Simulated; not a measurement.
A barrier at the coupled-cluster level

Start structure (SiNH$_{4}$Cl, closed shell), relaxed at PBE0-D4/def2-TZVP:

Si1  (-0.456, -0.705, -1.093)
Cl2  (1.156, -1.937, -0.361)
H3  (-0.630, 1.440, 0.349)
N4  (0.109, 0.759, 0.200)
H5  (-1.464, -1.134, -0.027)
H6  (0.926, 1.243, -0.158)
H7  (0.358, 0.335, 1.090)
(Å)

The step: SiHCl ([SiH][Cl]) + NH₃ → SiNH₄Cl ([NH2][SiH2][Cl]); bonds formed: Si1–H3; dative contacts that become bonds: Si1–N4; bonds broken: H3–N4. Computed with an electronic-structure code (basis: def2-TZVPP and def2-QZVPP); correlated methods freeze the cores. Extrapolation: Hartree–Fock as exp(−7.88 √X), correlation as X^−2.97. Energies below are by CCSD(T) at an estimated basis limit (MP2 extrapolated from triple and quadruple zeta, plus CCSD(T) − MP2 in triple zeta).

(1) What are the electronic barrier and the energy of the step, from the start structure to the end structure? (An estimate is asked for; the value comes from the calculation.)

No T1 diagnostic of these runs exceeds 0.013. The restricted Hartree–Fock reference is unstable towards an unrestricted one at one or more of these structures.

Answers

(1) Computed: Barrier 40.01 kcal/mol; step energy -35.47 kcal/mol (downhill); reverse barrier, their difference, 75.48 kcal/mol. Barrier and step energy count from the start structure, the reverse barrier from the end structure.

The saddle point: One imaginary mode of 1552i cm⁻¹.
| pair | start (Å) | saddle (Å) | end (Å) |
| --- | --- | --- | --- |
| Si1–H3 | 2.59 | 1.63 | 1.48 |
| Si1–N4 | 2.03 | 1.85 | 1.70 |
| H3–N4 | 1.02 | 1.36 | 2.58 |

Zero-point energy (harmonic, PBE0-D4): ZPE is 30.47 kcal/mol at the start and 26.48 kcal/mol at the saddle, so the barrier goes from 40.01 to 36.01 kcal/mol.

First-order rate constant out of the start structure at 498 K by transition-state theory, with harmonic vibrational free energies alone and no tunnelling: ΔA‡ = 36.87 kcal/mol, so k = (kB T/h) exp(−ΔA‡/kB T) ≈ 10^-3 s⁻¹ (an order of magnitude at best: rotation, the number of equivalent paths and anharmonicity are left out).

Losses and insertions of silylenes and their heavier kin drive the gas-phase chemistry of silicon and germanium vapour deposition.

Labels in which every atom is bracketed show which atoms are joined, not bond orders.

For scale, one of the runs: CCSD(T)/def2-TZVPP, 171 basis functions (an equivalent command: `dft run in.yaml --threads 2`). Time: 23 s of wall clock on 2 CPU threads; the host was shared. Peak host memory: 1.4 GiB.
